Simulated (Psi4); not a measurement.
# CCSD/cc-pVDZ run of C2H6Si (SMILES CC[SiH]), part 2 of 2

Psi4 1.11. Earlier steps stand in the parts before.

## Step 3: The distorted shape, same level

run.py

```python
import numpy as np
from ase.calculators.psi4 import Psi4
from ase import Atoms

atoms = Atoms(['C', 'C', 'Si', 'H', 'H', 'H', 'H', 'H', 'H'], positions=[
    [-0.909087, 0.434075, -1.029946],
    [0.107913, -0.625325, -0.626146],
    [1.475100, -0.358700, 1.398700],
    [-1.524387, 0.111575, -1.874946],
    [-0.413487, 1.361475, -1.327746],
    [-1.573887, 0.674775, -0.197746],
    [0.735513, -0.926325, -1.471546],
    [-0.418487, -1.559225, -0.333846],
    [0.401100, 0.410600, 2.175300],
])
calc = Psi4(atoms=atoms, method='ccsd', basis='cc-pVDZ', memory='2200MB', num_threads=1, charge=0, multiplicity=1, label='c2h6si', reference='rhf')
calc.psi4.set_options({'puream': True, 'e_convergence': 1e-09, 'd_convergence': 1e-08, 'scf_type': 'pk', 'num_frozen_docc': 7})
atoms.calc = calc

print(f'energy: {atoms.get_potential_energy():.6f} eV')
```

On the command line:

```bash
python run.py
```

c2h6si.dat:

```text
=> Loading Basis Set <=

    Name: CC-PVDZ
    Role: ORBITAL
    Keyword: BASIS

         ---------------------------------------------------------
                                   SCF
                              RHF Reference
                        1 Threads,   2098 MiB Core
         ---------------------------------------------------------

  ==> Geometry <==

    Molecular point group: c1
    Full point group: C1

    Geometry (in Angstrom), charge = 0, multiplicity = 1:

       Center              X                  Y                   Z               Mass
    ------------   -----------------  -----------------  -----------------  -----------------
         C           -1.406109651253     0.645313527825    -1.309209986876    12.000000000000
         C           -0.389109651253    -0.414086472175    -0.905409986876    12.000000000000
         SI           0.978077348747    -0.147461472175     1.119436013124    27.976926534650
         H           -2.021409651253     0.322813527825    -2.154209986876     1.007825032230
         H           -0.910509651253     1.572713527825    -1.607009986876     1.007825032230
         H           -2.070909651253     0.886013527825    -0.477009986876     1.007825032230
         H            0.238490348747    -0.715086472175    -1.750809986876     1.007825032230
         H           -0.915509651253    -1.347986472175    -0.613109986876     1.007825032230
         H           -0.095922651253     0.621838527825     1.896036013124     1.007825032230

  Running in c1 symmetry.

  Rotational constants: A =      0.93936  B =      0.11871  C =      0.11036 [cm^-1]
  Rotational constants: A =  28161.34599  B =   3558.94379  C =   3308.64996 [MHz]
  Nuclear repulsion =   85.783083978125489

  Charge       = 0
  Multiplicity = 1
  Electrons    = 32
  Nalpha       = 16
  Nbeta        = 16

  ==> Algorithm <==

  SCF Algorithm Type is PK.
  DIIS enabled.
  MOM disabled.
  Fractional occupation disabled.
  Guess Type is SAD.
  Energy threshold   = 1.00e-09
  Density threshold  = 1.00e-08
  Integral threshold = 1.00e-12

  ==> Primary Basis <==

  Basis Set: CC-PVDZ
    Blend: CC-PVDZ
    Number of shells: 38
    Number of basis functions: 76
    Number of Cartesian functions: 79
    Spherical Harmonics?: true
    Max angular momentum: 2

  ==> Integral Setup <==

  Using in-core PK algorithm.
   Calculation information:
      Number of atoms:                   9
      Number of AO shells:              38
      Number of primitives:            124
      Number of atomic orbitals:        79
      Number of basis functions:        76

      Integral cutoff                 1.00e-12
      Number of threads:                 1

  Performing in-core PK
  Using 8564402 doubles for integral storage.
  We computed 273451 shell quartets total.
  Whereas there are 274911 unique shell quartets.

  ==> DiskJK: Disk-Based J/K Matrices <==

    J tasked:                  Yes
    K tasked:                  Yes
    wK tasked:                  No
    Memory [MiB]:             1573
    Schwarz Cutoff:          1E-12

  Minimum eigenvalue in the overlap matrix is 7.4495642589E-03.
  Reciprocal condition number of the overlap matrix is 1.3870563456E-03.
    Using symmetric orthogonalization.

  ==> Pre-Iterations <==

  SCF Guess: Superposition of Atomic Densities via on-the-fly atomic UHF (no occupation information).

   -------------------------
    Irrep   Nso     Nmo
   -------------------------
     A         76      76
   -------------------------
    Total      76      76
   -------------------------

  ==> Iterations <==

                        Total Energy        Delta E     RMS |[F,P]|

   @RHF iter SAD:  -366.92848542724641   -3.66928e+02   0.00000e+00
   @RHF iter   1:  -367.95003122346975   -1.02155e+00   5.03402e-03 DIIS/ADIIS
   @RHF iter   2:  -368.02486039418670   -7.48292e-02   2.95516e-03 DIIS/ADIIS
   @RHF iter   3:  -368.05333119189368   -2.84708e-02   4.74316e-04 DIIS/ADIIS
   @RHF iter   4:  -368.05494670758384   -1.61552e-03   1.40376e-04 DIIS/ADIIS
   @RHF iter   5:  -368.05504691367685   -1.00206e-04   3.87982e-05 DIIS
   @RHF iter   6:  -368.05506348839162   -1.65747e-05   1.27376e-05 DIIS
   @RHF iter   7:  -368.05506579115541   -2.30276e-06   3.56538e-06 DIIS
   @RHF iter   8:  -368.05506607908654   -2.87931e-07   1.22979e-06 DIIS
   @RHF iter   9:  -368.05506613337991   -5.42934e-08   6.36606e-07 DIIS
   @RHF iter  10:  -368.05506615302073   -1.96408e-08   1.85436e-07 DIIS
   @RHF iter  11:  -368.05506615437565   -1.35492e-09   4.17110e-08 DIIS
   @RHF iter  12:  -368.05506615441448   -3.88241e-11   1.28216e-08 DIIS
   @RHF iter  13:  -368.05506615441749   -3.01270e-12   3.54865e-09 DIIS
  Energy and wave function converged.

  ==> Post-Iterations <==

    Orbital Energies [Eh]
    ---------------------

    Doubly Occupied:

       1A    -68.825618     2A    -11.233956     3A    -11.217784
       4A     -6.164943     5A     -4.268107     6A     -4.265675
       7A     -4.264451     8A     -0.999632     9A     -0.812755
      10A     -0.636357    11A     -0.585074    12A     -0.554255
      13A     -0.502234    14A     -0.473974    15A     -0.389155
      16A     -0.304588

    Virtual:

      17A      0.013482    18A      0.117509    19A      0.189768
      20A      0.199071    21A      0.245090    22A      0.257075
      23A      0.278777    24A      0.289760    25A      0.389047
      26A      0.416940    27A      0.463714    28A      0.466935
      29A      0.491351    30A      0.506102    31A      0.523694
      32A      0.533284    33A      0.616398    34A      0.635538
      35A      0.657646    36A      0.694707    37A      0.746631
      38A      0.806465    39A      0.838720    40A      0.896124
      41A      0.900653    42A      0.904573    43A      0.912896
      44A      0.943812    45A      0.949420    46A      1.020560
      47A      1.172640    48A      1.198942    49A      1.279040
      50A      1.479821    51A      1.490155    52A      1.576821
      53A      1.673633    54A      1.701768    55A      1.724947
      56A      1.757536    57A      1.860238    58A      1.902103
      59A      1.920474    60A      1.943394    61A      1.950120
      62A      1.994658    63A      2.001579    64A      2.093880
      65A      2.157770    66A      2.228241    67A      2.280787
      68A      2.341369    69A      2.444115    70A      2.528277
      71A      2.543272    72A      2.765736    73A      2.782148
      74A      2.847214    75A      2.878072    76A      2.960755

    Final Occupation by Irrep:
              A
    DOCC [    16 ]
    NA   [    16 ]
    NB   [    16 ]

  @RHF Final Energy:  -368.05506615441749

   => Energetics <=

    Nuclear Repulsion Energy =             85.7830839781254895
    One-Electron Energy =                -676.6791831908636823
    Two-Electron Energy =                 222.8410330583206473
    Total Energy =                       -368.0550661544174886

Computation Completed

Properties will be evaluated at   0.000000,   0.000000,   0.000000 [a0]

Properties computed using the SCF density matrix

 Multipole Moments:

 ------------------------------------------------------------------------------------
     Multipole            Electronic (a.u.)      Nuclear  (a.u.)        Total (a.u.)
 ------------------------------------------------------------------------------------

 L = 1.  Multiply by 2.5417464519 to convert [e a0] to [Debye]
 Dipole X            :          5.3435252           -5.3932856           -0.0497604
 Dipole Y            :         -1.2074509            1.2532813            0.0458303
 Dipole Z            :          4.4984444           -4.3874330            0.1110113
 Magnitude           :                                                    0.1300001

 ------------------------------------------------------------------------------------

	total time  =          2 seconds =       0.03 minutes
 MINTS: Wrapper to libmints.

   Calculation information:
      Number of threads:                 1
      Number of atoms:                   9
      Number of AO shells:              38
      Number of SO shells:              38
      Number of primitives:            124
      Number of atomic orbitals:        79
      Number of basis functions:        76

      Number of irreps:                  1
      Integral cutoff                 1.00e-12
      Number of functions per irrep: [  76 ]

 OEINTS: Overlap, kinetic, potential, dipole, and quadrupole integrals
         stored in file 35.

      Computing two-electron integrals...done
      Computed 4210786 non-zero two-electron integrals.
        Stored in file 33.

	Wfn Parameters:
	--------------------
	Wavefunction         = CCSD
	Number of irreps     = 1
	Number of MOs        = 76
	Number of active MOs = 69
	AO-Basis             = NONE
	Semicanonical        = false
	Reference            = RHF
	Print Level          = 1

	IRREP	# MOs	# FZDC	# DOCC	# SOCC	# VIRT	# FZVR
	-----	-----	------	------	------	------	------
	 A	   76	    7	    9	    0	    60	    0
	Transforming integrals...
	IWL integrals will be deleted.
	(OO|OO)...
	Presorting SO-basis two-electron integrals.
	Sorting File: SO Ints (nn|nn) nbuckets = 1
	Constructing frozen core operators
	Starting first half-transformation.
	Sorting half-transformed integrals.
	First half integral transformation complete.
	Starting second half-transformation.
	Two-electron integral transformation complete.
	(OO|OV)...
	Starting second half-transformation.
	Two-electron integral transformation complete.
	(OO|VV)...
	Starting second half-transformation.
	Two-electron integral transformation complete.
	(OV|OO)...
	Starting first half-transformation.
	Sorting half-transformed integrals.
	First half integral transformation complete.
	Starting second half-transformation.
	Two-electron integral transformation complete.
	(OV|OV)...
	Starting second half-transformation.
	Two-electron integral transformation complete.
	(OV|VV)...
	Starting second half-transformation.
	Two-electron integral transformation complete.
	(VV|OO)...
	Starting first half-transformation.
	Sorting half-transformed integrals.
	First half integral transformation complete.
	Starting second half-transformation.
	Two-electron integral transformation complete.
	(VV|OV)...
	Starting second half-transformation.
	Two-electron integral transformation complete.
	(VV|VV)...
	Starting second half-transformation.
	Two-electron integral transformation complete.
	Frozen core energy     =   -400.84122443166876

	Size of irrep 0 of <ab|cd> integrals:     12.960 (MW) /    103.680 (MB)
	Total:                                    12.960 (MW) /    103.680 (MB)

	Size of irrep 0 of <ia|bc> integrals:      1.944 (MW) /     15.552 (MB)
	Total:                                     1.944 (MW) /     15.552 (MB)

	Size of irrep 0 of tijab amplitudes:       0.292 (MW) /      2.333 (MB)
	Total:                                     0.292 (MW) /      2.333 (MB)

	Nuclear Rep. energy          =     85.78308397812549
	SCF energy                   =   -368.05506615441749
	One-electron energy          =    -95.47780275708743
	Two-electron energy          =     42.48087705621188
	Reference energy             =   -368.05506615441880

	total time  =          2 seconds =       0.03 minutes
            **************************
            *                        *
            *        CCENERGY        *
            *                        *
            **************************

    Nuclear Rep. energy (wfn)     =   85.783083978125489
    SCF energy          (wfn)     = -368.055066154417489
    Reference energy    (file100) = -368.055066154418796

    Input parameters:
    -----------------
    Wave function   =     CCSD
    Reference wfn   =     RHF
    Brueckner       =     No
    Memory (Mbytes) =     2200.0
    Maxiter         =     50
    R_Convergence   =     1.0e-07
    E_Convergence   =     1.0e-09
    Restart         =     Yes
    DIIS            =     Yes
    AO Basis        =     NONE
    ABCD            =     NEW
    Cache Level     =     2
    Cache Type      =     LOW
    Print Level     =     1
    Num. of threads =     1
    # Amps to Print =     10
    Print MP2 Amps? =     No
    Analyze T2 Amps =     No
    Print Pair Ener =     No
    Local CC        =     No
    SCS-MP2         =     False
    SCSN-MP2        =     False
    SCS-CCSD        =     False

MP2 correlation energy -0.3793435205352031
                Solving CC Amplitude Equations
                ------------------------------
  Iter             Energy              RMS        T1Diag      D1Diag    New D1Diag    D2Diag
  ----     ---------------------    ---------   ----------  ----------  ----------   --------
     0        -0.379343520535203    0.000e+00    0.000000    0.000000    0.000000    0.160584
     1        -0.414977665411750    7.972e-02    0.007692    0.019830    0.019830    0.189552
     2        -0.432162385651896    3.280e-02    0.009993    0.024858    0.024858    0.215120
     3        -0.433890265828271    1.155e-02    0.011501    0.029481    0.029481    0.223733
     4        -0.433982646551348    4.794e-03    0.011983    0.031656    0.031656    0.228160
     5        -0.434027350293719    1.602e-03    0.012167    0.032529    0.032529    0.229287
     6        -0.434005690965388    6.536e-04    0.012231    0.032892    0.032892    0.229521
     7        -0.433998694522855    2.330e-04    0.012248    0.032991    0.032991    0.229579
     8        -0.434000644460674    1.002e-04    0.012255    0.033029    0.033029    0.229599
     9        -0.434000512710828    5.141e-05    0.012256    0.033036    0.033036    0.229599
    10        -0.433999685143842    3.511e-05    0.012255    0.033033    0.033033    0.229597
    11        -0.434000160448281    2.248e-05    0.012255    0.033032    0.033032    0.229597
    12        -0.434000309627237    1.020e-05    0.012255    0.033031    0.033031    0.229596
    13        -0.434000621051779    4.007e-06    0.012256    0.033031    0.033031    0.229597
    14        -0.434000679491457    1.733e-06    0.012256    0.033031    0.033031    0.229597
    15        -0.434000684066073    8.697e-07    0.012256    0.033031    0.033031    0.229597
    16        -0.434000680259367    4.273e-07    0.012256    0.033031    0.033031    0.229598
    17        -0.434000678742021    2.121e-07    0.012256    0.033031    0.033031    0.229598
    18        -0.434000680898852    9.723e-08    0.012256    0.033031    0.033031    0.229598
    19        -0.434000681570932    3.975e-08    0.012256    0.033031    0.033031    0.229598
    20        -0.434000681260818    1.550e-08    0.012256    0.033031    0.033031    0.229598

    Iterations converged.

    Largest TIA Amplitudes:
              7   1         0.0221633404
              8   2        -0.0168391204
              2   2        -0.0164616535
              8  22         0.0128073574
              6   0         0.0090139688
              8   8        -0.0077354984
              2   1         0.0068095830
              7  19         0.0067586896
              7  29        -0.0066418573
              5  41         0.0063574650

    Largest TIjAb Amplitudes:
      8   8   1   1        -0.1093560088
      8   8   0   0        -0.0558360746
      7   7   0   0        -0.0486589560
      7   7   2   2        -0.0480645840
      2   2   0   0        -0.0474336733
      7   8   0   0        -0.0395695679
      8   7   0   0        -0.0395695679
      7   7   1   1        -0.0333346128
      2   7   0   0        -0.0306837965
      7   2   0   0        -0.0306837965

    SCF energy       (wfn)                    = -368.055066154417489
    Reference energy (file100)                = -368.055066154418796

    Opposite-spin MP2 correlation energy      =   -0.302778052840910
    Same-spin MP2 correlation energy          =   -0.076565467694294
    Singles MP2 correlation energy            =   -0.000000000000000
    MP2 correlation energy                    =   -0.379343520535203
      * MP2 total energy                      = -368.434409674953997

    Opposite-spin CCSD correlation energy     =   -0.362466784417462
    Same-spin CCSD correlation energy         =   -0.071533896843357
    Singles CCSD correlation energy           =    0.000000000000000
    CCSD correlation energy                   =   -0.434000681260818
      * CCSD total energy                     = -368.489066835679637
```

The script printed:

```text
energy: -10027.098243 eV
```

Run time: 15 s. Hardware: 1 thread of Intel Xeon Platinum 8488C (Sapphire Rapids), shared host; peak memory 0.44 GiB.

## Step 4: Results

What follows sums up all 2 parts.

At CCSD/cc-pVDZ, 7 core orbitals frozen:

```
                                                          quantity          value
                                         first shape: total energy  -368.52665 Eh
                  first shape: HOMO energy (Hartree–Fock orbitals)       -8.56 eV
                  first shape: LUMO energy (Hartree–Fock orbitals)        0.89 eV
                first shape: HOMO–LUMO gap (Hartree–Fock orbitals)        9.45 eV
          first shape: correlation energy (7 core orbitals frozen)     -428.2 mEh
                                        first shape: T1 diagnostic          0.011
                                     distorted shape: total energy  -368.48907 Eh
              distorted shape: HOMO energy (Hartree–Fock orbitals)       -8.29 eV
              distorted shape: LUMO energy (Hartree–Fock orbitals)        0.37 eV
            distorted shape: HOMO–LUMO gap (Hartree–Fock orbitals)        8.66 eV
      distorted shape: correlation energy (7 core orbitals frozen)     -434.0 mEh
                                    distorted shape: T1 diagnostic          0.012
energy change with the C2–Si3 bond stretched from 1.891 to 2.458 Å       1.023 eV
```

In words: With the C2–Si3 bond stretched from 1.891 to 2.458 Å the energy rises by 1.02 eV (24 kcal/mol). The first shape isn't relaxed at this level, so the change isn't measured from a minimum.
